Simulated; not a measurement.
# GeC, triplet: the ladder up to full CI

Geometry: that of the GeC, singlet, kept fixed.

```xyz
2

Ge    0.0000    0.0000    0.0000
C     0.0000    0.0000    1.9128
```

Basis cc-pVDZ. Only valence electrons are correlated (noble-gas cores and the filled d shells of p-block atoms frozen), which leaves 8 electrons in 26 orbitals. Prefix R: restricted or restricted open-shell reference; prefix U: unrestricted. Active spaces: valence = (8e, 8o) chosen from the atoms' valence shells. No spin–orbit coupling is included, and no scalar relativity.

Full CI is exact within this basis and frozen core; it isn't the basis-set limit. The frozen core follows each run's orbitals, which can shift R against U totals by a few meV for light atoms and by up to 0.1 eV past Ca.

HF rows: RHF is the lowest solution found. Coupled cluster chose its determinant by a search with trial CCSD, here up to 0.18 eV above the lowest Hartree–Fock solution of its kind, and MP2 stands on that determinant too.

* UHF ⟨S²⟩: 2.715
* T1 diagnostic (RCCSD): 0.0661
* largest doubles amplitude (RCCSD): 0.181

```csv
level,E − E(determinant under the R cluster runs) (eV)
RMP2,-4.6127
RCCSD,-5.4664
RCCSD(T),-5.7816
```

(1) Estimate how far full CI in cc-pVDZ lies from RCCSD(T). The table doesn't fix it; the size of (T) and the diagnostics are the guide.

(1) Full CI in cc-pVDZ lies 2.15 kcal/mol below RCCSD(T), which is 30 % of the (T) step (-7.27 kcal/mol). T1 is raised, a doubles amplitude is large, and the rest is a large part of (T). The miss exceeds 1 kcal/mol.

The other levels:

```tsv
level	E − E(full CI) (kcal/mol)	share of correlation (%)	wall time
RHF†	131.23	–	–
BCCD(T)	2.34	98.27	8 s
RCCSDT	1.03	99.24	–
RCCSDT(Q)	0.10	99.93	14 s
RCCSDTQ	0.12	99.91	27 s (H100)
CASSCF (valence space)	69.78	48.49	–
NEVPT2 (valence space)	15.43	88.61	4.1 s
MRCISD (valence space)	4.14	96.95	–
MRCISD+Q (valence space)	0.14	99.90	5.5 s
```

A dagger marks rows that describe another state than the reference (another or a broken symmetry, a higher spin or other natural occupations), so the difference holds a gap between states beside the method's error.

The correlation energy at full CI, counted from the determinant under the R cluster runs, is -5.875 eV. That run took 22 s on 2 threads of AMD EPYC 7R13 with a shared H100 80 GB, shared host over 55,874,896 determinants.

Run but not shown, since their state, orbitals or frozen core can't be matched to the reference's or they repeat it: UHF, UMP2, CISD, UCCSD, UCCSD(T), UCCSDT, CISDTQ, UCCSDT(Q), UCCSDTQ.

Times hold each run's SCF and search for its determinant on a shared host, so for small cases they say little of a method's own cost; rows without a card ran on 1 thread of AMD EPYC 7R13.

The full-CI state has the irrep B2 of C2v, in the program's axes (one component, if the state is degenerate).

Natural occupations of full CI about the gap: 1.955 1.900 1.805 1.002 0.959 0.180 0.072 0.038 0.010 0.010; effectively unpaired electrons, Σ n²(2−n)², 2.30.
